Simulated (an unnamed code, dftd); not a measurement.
Reaction: C2H4ClF ((1S)-1-chloro-1-fluoroethane, SMILES [C@H](F)(Cl)C) → C2H4Cl (SMILES C[CH]Cl, doublet) + F (doublet) (the C-F bond breaks)
Each species at its own B3LYP-D3(BJ)/def2-TZVP minimum (unnamed code).

Wanted: bond dissociation energy (enthalpy at 298 K, B3LYP-D3(BJ) rigid-rotor harmonic-oscillator terms), in kcal/mol. UHF or UKS for unpaired electrons; spin-orbit terms are left out. Cores are frozen in correlated methods. Rows without X2C or -DK are non-relativistic. CBS(X,Y): correlation extrapolated as X^-3, Hartree-Fock from the larger set. A bracket is a step between two methods taken in the basis named. The functionals are non-relativistic, so their misses hold any scalar relativity. Double hybrids freeze cores in their MP2 part. '+ core + X2C': CCSD(T) terms for core correlation (cc-pwCVTZ, 1s frozen past Ne) and scalar relativity (cc-pVTZ-DK).

```
level                                                                                        program  bond dissociation energy (kcal/mol)  difference against the last row
------------------------------------------------------------------------------------  --------------  -----------------------------------  -------------------------------
PBE-D3(BJ)/def2-TZVPD                                                                unnamed + dftd3                                114.3                              1.6
CAM-B3LYP-D3(BJ)/def2-TZVPD                                                          unnamed + dftd3                                110.4                             -2.3
B2PLYP-D3(BJ)/def2-TZVPD                                                             unnamed + dftd3                                109.6                             -3.1
MP2/cc-pV(T+d)Z                                                                              unnamed                                116.9                              4.2
CCSDT(Q)/cc-pV(D+d)Z                                                                         unnamed                                101.0                            -11.7
CCSD(T)/CBS(cc-pV(T+d)Z,cc-pV(Q+d)Z) + [CCSDT(Q) - CCSD(T)]/cc-pV(D+d)Z + core + X2C         unnamed                                112.7                              0.0
```
